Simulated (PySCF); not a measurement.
Molecule: methyl propiolate, C₄H₄O₂.

Mapped SMILES: `[CH:1]#[C:2][C:3](=[O:4])[O:5][CH3:6]`. Each H is labelled by its parent atom.

Geometry PBE0-D3(BJ)/def2-SVP throughout; GIAO in PySCF 2.14, gas phase, one conformer, non-relativistic; equivalent atoms averaged; basis pcSseg-2.

**Question.** How do the shifts δ (against TMS, H2O at the same level) depend on the functional? (ppm; last column core-seconds on shared hosts with different chips, so compare them loosely)

**Answer.** 
```tsv
functional	kind	C3	C1	C2	C6	O4	O5	H(C6)	H(C1)	core-s
HF	Hartree–Fock	163.7	85.8	74.3	50.8	434.9	149.1	3.55	3.09	15
LDA	LDA	162.0	83.6	86.5	54.8	457.9	220.5	3.67	2.18	38
PBE	GGA	157.5	77.4	80.8	54.6	442.4	212.3	3.64	2.22	48
BLYP	GGA	158.2	74.6	79.3	55.0	442.4	212.7	3.68	2.25	47
BP86	GGA	157.2	77.1	80.3	54.8	439.0	209.7	3.64	2.26	48
OPBE	GGA	152.0	76.1	78.2	54.1	428.1	204.8	3.59	2.25	40
KT2	GGA	150.3	71.1	73.3	53.4	416.4	199.5	3.62	2.46	30
KT3	GGA	148.7	69.1	71.8	53.6	412.8	198.3	3.61	2.42	31
B97-D	GGA	153.9	73.4	76.7	54.6	425.3	203.1	3.66	2.30	28
B3LYP	global hybrid	161.3	78.3	79.6	54.5	448.0	199.3	3.64	2.38	32
PBE0	global hybrid	161.0	81.2	80.7	54.0	448.3	195.5	3.59	2.39	20
mPW1PW91	global hybrid	161.2	81.1	80.5	54.2	448.5	195.0	3.59	2.40	20
WP04	global hybrid	160.9	75.5	74.3	56.9	435.9	197.2	3.57	2.40	27
B97-2	global hybrid	158.1	78.3	78.2	54.0	436.2	192.9	3.59	2.40	25
BHandHLYP	global hybrid	164.0	82.1	78.6	53.3	449.5	180.3	3.60	2.62	25
CAM-B3LYP	range-separated hybrid	164.9	81.6	81.6	54.4	450.7	192.9	3.66	2.45	34
wB97X-D	range-separated hybrid	162.7	81.8	81.1	54.3	447.1	190.0	3.59	2.46	33
LC-wPBE	range-separated hybrid	167.7	87.0	84.8	54.9	447.2	185.2	3.60	2.43	48
```

**Question.** Which nucleus moves most, in ppm?

**Answer.** O5 (ester alkoxy oxygen): from 149.1 ppm with HF to 220.5 ppm with LDA. The smallest spread is 0.14 ppm, at H(C6). Proton shifts span only some 12 ppm, so a few tenths of a ppm matter as much there as several ppm in carbon.

Hardware for the timed runs behind this: one thread of various Arm Neoverse and Intel Xeon processors (where recorded). Some machines were shared with other jobs.
